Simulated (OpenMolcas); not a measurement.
# triplet AlH, step by step

Aim: a series of 9 runs (ROHF/6-311G, CASSCF(4,5)/6-311G, CASPT2(4,5)/6-311G, CASPT2[IPEA 0](4,5)/6-311G, SC-NEVPT2(4,5)/6-311G, PC-NEVPT2(4,5)/6-311G, MC-PDFT[tPBE](4,5)/6-311G, MRCI(4,5)/6-311G, and more) of triplet AlH. 

The calculation is run with OpenMolcas 26.06.

## Step 1: The molecule

AlH has 2 atoms, charge 0, and is taken as a triplet. As SMILES of the parent species, `[AlH]`. The coordinates come from a PBE0-D4/def2-TZVP relaxation. That shape belongs to the parent species and isn't relaxed for this state.

Bond lengths: Al1–H2 1.665 Å.

## Step 2: A single-point energy at ROHF/6-311G (run 1)

struct.xyz reads:

```xyz
2

Al     0.000000     0.000000    -0.025640
H      0.000000     0.000000     1.639110
```

step1.inp reads:

```
&GATEWAY
  BasLib=$CurrDir
  Coord=struct.xyz
  Basis=6-311G
  Group=NoSym

&SEWARD

&SCF
  UHF
  Spin=3
  PrOrbitals=1 1

&RASSCF
  FileOrb=$Project.UnaOrb
  Spin=3
  Nactel=2 0 0
  Inactive=6
  Ras2=2
  OutOrbitals=Canonical
  OrbListing=Nothing
```

The basis set 6-311G is read from a file made from the Basis Set Exchange's data (not shown).

Command:

```console
export MOLCAS_MEM=1860
pymolcas step1.inp > step1.log
```

The program printed:

```text
--- Start Module: gateway ---
[...]
--- Stop Module: gateway /rc=_RC_ALL_IS_WELL_ ---
[...]
      Basis functions           24
[...]
--- Start Module: scf ---
[...]
       Convergence after  22 Iterations
[...]
::    Total SCF energy                               -242.4014267146
[...]
      Total spin, S                                     1.0022734987
[...]
--- Stop Module: scf /rc=_RC_ALL_IS_WELL_ ---
--- Start Module: rasscf ---
[...]
      Number of active orbitals                  2
[...]
      Spin quantum number                      1.0
[...]
      Active orbitals                            2
[...]
      Number of CSFs                             1
[...]
      Number of root(s) required                 1
[...]
      Convergence after 10 iterations
[...]
      printout of CI-coefficients larger than  0.05 for root  1
      energy=    -242.400422
      conf/sym  11     Coeff  Weight
             1  uu   1.00000 1.00000
      Natural orbitals and occupation numbers for root  1
      sym 1:   1.000000   1.000000
      ************************************************************************************************************************
      *                                                    Final results                                                     *
[...]
::    RASSCF root number  1 Total energy:   -242.40042204
[...]
      Total electronic charge=   14.000000
      Total            charge=   -0.000000
[...]
      Dipole Moment (debye):
      Origin of the operator (angstrom)=    0.0000    0.0000    0.0343
                   X= -4.7089E-08               Y= -4.8253E-08               Z= -1.2735E+00           Total=  1.2735E+00
      Quadrupole Moment (debye*angstrom):
[...]
--- Stop Module: rasscf /rc=_RC_ALL_IS_WELL_ ---
[...]
```

It took 1.5 s on 1 thread of Intel Xeon 6975P-C (Granite Rapids), shared host; peak memory 0.37 GiB.

## Step 3: A single-point energy at CASSCF(4,5)/6-311G (run 2)

struct.xyz is that of step 2.

step2.inp reads:

```
>>> EXPORT MOLCAS_PRINT=2

&gateway
  baslib = $CurrDir
  coord = struct.xyz
  basis = 6-311G
  group = NoSym

&seward

&rasscf
  fileorb = $CurrDir/step1.RasOrb
  spin = 3
  nactel = 4 0 0
  inactive = 5
  ras2 = 5
  orblisting = Nothing
```

The basis set 6-311G is read from a file made from the Basis Set Exchange's data (not shown).

Command:

```console
export MOLCAS_MEM=1860
pymolcas step2.inp > step2.log
```

The program printed:

```text
--- Start Module: gateway ---
[...]
--- Stop Module: gateway /rc=_RC_ALL_IS_WELL_ ---
--- Start Module: seward ---
[...]
      Basis functions           24
--- Stop Module: seward /rc=_RC_ALL_IS_WELL_ ---
--- Start Module: rasscf ---
[...]
      Number of active orbitals                  5
[...]
      Spin quantum number                      1.0
[...]
      Active orbitals                            5
[...]
      Number of CSFs                            45
[...]
      Number of root(s) required                 1
[...]
      Convergence after 11 iterations
[...]
      printout of CI-coefficients larger than  0.05 for root  1
      energy=    -242.424265
      conf/sym  11111     Coeff  Weight
             1  2uu00  -0.98352 0.96731
            11  udu0u  -0.08012 0.00642
            13  02u0u  -0.06644 0.00441
            15  uud0u  -0.06000 0.00360
            32  u0u20  -0.06895 0.00475
            36  0uu20   0.05002 0.00250
[...]
      Natural orbitals and occupation numbers for root  1
      sym 1:   1.952498   0.997317   1.000000   0.015093   0.035093
      ************************************************************************************************************************
      *                                                    Final results                                                     *
[...]
::    RASSCF root number  1 Total energy:   -242.42426473
[...]
      Total electronic charge=   14.000000
      Total            charge=   -0.000000
[...]
      Dipole Moment (debye):
      Origin of the operator (angstrom)=    0.0000    0.0000    0.0343
                   X=  2.2314E-11               Y=  2.3426E-11               Z= -8.1391E-01           Total=  8.1391E-01
      Quadrupole Moment (debye*angstrom):
[...]
--- Stop Module: rasscf /rc=_RC_ALL_IS_WELL_ ---
[...]
```

Wall time 1.1 s (1 thread of Intel Xeon 6975P-C (Granite Rapids), shared host); peak memory 0.37 GiB.

## Step 4: A single-point energy at CASPT2(4,5)/6-311G (run 3)

struct.xyz is that of step 3.

step3.input reads:

```
&GATEWAY
 BasLib=$CurrDir
 Coord=struct.xyz
 Basis=6-311G
 Group=NoSym

&SEWARD

&RASSCF
 FileOrb=$CurrDir/step2.RasOrb
 Spin=3
 Nactel=4 0 0
 Inactive=5
 Ras2=5
 OrbListing=Nothing

&CASPT2
 IPEA=0.25
 Imaginary=0.1
 Frozen=5
```

The basis set 6-311G is read from a file made from the Basis Set Exchange's data (not shown).

Command:

```console
export MOLCAS_MEM=1860
pymolcas step3.input > step3.log
```

The program printed:

```text
--- Start Module: gateway ---
[...]
--- Stop Module: gateway /rc=_RC_ALL_IS_WELL_ ---
[...]
      Basis functions           24
[...]
--- Start Module: rasscf ---
[...]
      Number of active orbitals                  5
[...]
      Spin quantum number                      1.0
[...]
      Active orbitals                            5
[...]
      Number of CSFs                            45
[...]
      Number of root(s) required                 1
[...]
      Convergence after  4 iterations
[...]
      printout of CI-coefficients larger than  0.05 for root  1
      energy=    -242.424265
      conf/sym  11111     Coeff  Weight
             1  2uu00  -0.98352 0.96731
            11  udu0u  -0.08012 0.00642
            13  02u0u  -0.06644 0.00441
            15  uud0u  -0.06000 0.00360
            32  u0u20  -0.06895 0.00475
            36  0uu20   0.05002 0.00250
[...]
      Natural orbitals and occupation numbers for root  1
      sym 1:   1.952498   0.997316   1.000000   0.015093   0.035093
      ************************************************************************************************************************
      *                                                    Final results                                                     *
[...]
::    RASSCF root number  1 Total energy:   -242.42426473
[...]
      Total electronic charge=   14.000000
      Total            charge=   -0.000000
[...]
      Dipole Moment (debye):
      Origin of the operator (angstrom)=    0.0000    0.0000    0.0343
                   X=  3.5619E-12               Y=  3.9427E-12               Z= -8.1390E-01           Total=  8.1390E-01
      Quadrupole Moment (debye*angstrom):
[...]
      E2 (Variational):          -0.0060778253
      Total energy:            -242.4303425534
[...]
      Reference weight:           0.99608
[...]
::    CASPT2 Root  1     Total energy:   -242.43034255
[...]
```

It took 1.2 s on 1 thread of Intel Xeon 6975P-C (Granite Rapids), shared host; peak memory 0.37 GiB.

Runs 4 to 8 aren't shown in full; the table further down has their settings and results.

## Step 5: A single-point energy at MRACPF(4,5)/6-311G (run 9)

struct.xyz is that of step 4.

step9.inp reads:

```
* AlH MR-ACPF
&GATEWAY
BasLib=$CurrDir
Coord=struct.xyz
Basis=6-311G
Group=NoSym
&SEWARD
&RASSCF
FileOrb=$CurrDir/step2.RasOrb
Spin=3
Nactel=4 0 0
Inactive=5
Ras2=5
OrbListing=Nothing
&MOTRA
LumOrb
Frozen=5
&GUGA
Electrons=4
Spin=3
Inactive=0
Active=5
CIAll=1
&MRCI
ACPF
```

The basis set 6-311G is read from a file made from the Basis Set Exchange's data (not shown).

Command:

```console
export MOLCAS_MEM=1860
pymolcas step9.inp > step9.log
```

The program printed:

```text
[...]
      Basis functions           24
[...]
      Number of active orbitals                  5
[...]
      Spin quantum number                      1.0
[...]
      Active orbitals                            5
[...]
      Number of CSFs                            45
[...]
      Number of root(s) required                 1
[...]
      Convergence after  4 iterations
[...]
      printout of CI-coefficients larger than  0.05 for root  1
      energy=    -242.424265
      conf/sym  11111     Coeff  Weight
             1  2uu00  -0.98352 0.96731
            11  udu0u  -0.08012 0.00642
            13  02u0u  -0.06644 0.00441
            15  uud0u  -0.06000 0.00360
            32  u0u20  -0.06895 0.00475
            36  0uu20   0.05002 0.00250
[...]
      Natural orbitals and occupation numbers for root  1
      sym 1:   1.952498   0.997316   1.000000   0.015093   0.035093
      ************************************************************************************************************************
      *                                                    Final results                                                     *
[...]
::    RASSCF root number  1 Total energy:   -242.42426473
[...]
      Dipole Moment (debye):
      Origin of the operator (angstrom)=    0.0000    0.0000    0.0343
                   X=  3.5619E-12               Y=  3.9427E-12               Z= -8.1390E-01           Total=  8.1390E-01
      Quadrupole Moment (debye*angstrom):
[...]
--- Start Module: guga ---
[...]
       USE THE DEFAULT ACPF G-VALUE GFAC=  0.50000000000000000
[...]
    MR ACPF CALCULATION.
[...]
            REFERENCE CI ENERGY:  -242.42426473
[...]
        ACPF CORRELATION ENERGY:    -0.00868309
                    ACPF ENERGY:  -242.43294782
[...]
      Total electronic charge=   14.000000
      Total            charge=    0.000000
[...]
  ACPF State   1     Total energy:   -242.43294782
[...]
```

Run time: 1.3 s. Hardware: 1 thread of Intel Xeon 6975P-C (Granite Rapids), shared host; peak memory 0.37 GiB.

## Step 6: All runs side by side

```
run                       level   active rule  inactive  energy (Eh)  dipole moment (D) of the reference  wall time
  1                 ROHF/6-311G             –         –  -242.400422                                1.27      1.5 s
  2          CASSCF(4,5)/6-311G  full valence         5  -242.424265                                0.81      1.1 s
  3          CASPT2(4,5)/6-311G  full valence         5  -242.430343                                0.81      1.2 s
  4  CASPT2[IPEA 0](4,5)/6-311G  full valence         5  -242.431095                                0.81      1.1 s
  5       SC-NEVPT2(4,5)/6-311G  full valence         5  -242.429827                                0.81      1.1 s
  6       PC-NEVPT2(4,5)/6-311G  full valence         5  -242.429925                                0.81      1.3 s
  7   MC-PDFT[tPBE](4,5)/6-311G  full valence         5  -242.758343                                0.81      1.3 s
  8            MRCI(4,5)/6-311G  full valence         5  -242.432908                                0.81      1.3 s
  9          MRACPF(4,5)/6-311G  full valence         5  -242.432948                                0.81      1.3 s
```

## Step 7: Summary of results

| quantity | value |
| --- | --- |
| run 9, MRACPF(4,5)/6-311G: total energy | -242.43295 Eh |
| run 9, MRACPF(4,5)/6-311G: dipole moment (CASSCF density) | 0.81 D |

**Reading.** Below the ROHF energy at the same shape and in the same basis (6-311G): CASSCF(4,5) -23.8 mEh; CASPT2(4,5) -29.9 mEh; CASPT2[IPEA 0](4,5) -30.7 mEh; SC-NEVPT2(4,5) -29.4 mEh; PC-NEVPT2(4,5) -29.5 mEh; MRCI(4,5) -32.5 mEh. Active-space methods hold only the correlation inside their space unless a perturbation or CI step follows. All runs together took 11 s, the longest 1.5 s.
